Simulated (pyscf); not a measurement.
Optimised with ωB97X-D3(BJ)/def2-SVP in PySCF.

Question: `[OH][Si]([F])([O][SiH3])[O][SiH3]` + `[FH]` + `[OH2]` → `[F][Si]([F])([O][SiH3])[O][SiH3]` + `[OH2]` + `[OH2]`
Surface: singlet. Broken: O–Si, F–H, H–O. Formed: F–Si, H–O, H–O. Give ΔE‡ and ΔE from ωB97M-D3(BJ)/def2-TZVP, relative to the separated reactants.

Answer: ΔE‡ = -0.17 eV, ΔE = -0.39 eV. Zero-point energy shifts the barrier by +0.24 eV. It is a multi-bond step, with an imaginary mode of 232i cm⁻¹. On the reactant side the descent ends in a bound adduct, 0.78 eV under the separated species and 0.63 eV under the saddle at ωB97X-D3(BJ)/def2-TZVP. On the product side the descent ends in an adduct with a O–Si contact (not fully relaxed), 0.44 eV under the separated species and 0.64 eV under the saddle at ωB97X-D3(BJ)/def2-TZVP. At ωB97M-D3(BJ) the saddle lies under the separated reactants, which points to a path from their complex (located at ωB97X-D3(BJ) alone). What is counted as broken (O–Si) persists as a longer contact in the product adduct; parting that adduct is a step of its own. This is the saddle that the search found; another between the same sides may lie lower.
